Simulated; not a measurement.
**1T (CdI2-type) HfTe2 (structure not from a measured cell)**

Level of theory: PBE-D3(BJ) (plane waves, PAW).

Cell: relaxed at this level.

| Property | Result |
|---|---|
| interlayer binding energy | 32.1 meV/Å² |
| layer repeat distance | 6.568 Å |

Note: the relaxation could not lower the start's symmetry, so the cell can be a saddle point above a distorted one.

Spin–orbit coupling is not included.

Static lattice: no zero-point or thermal effects.

The result took about 2.6 core-minutes (a rough figure).
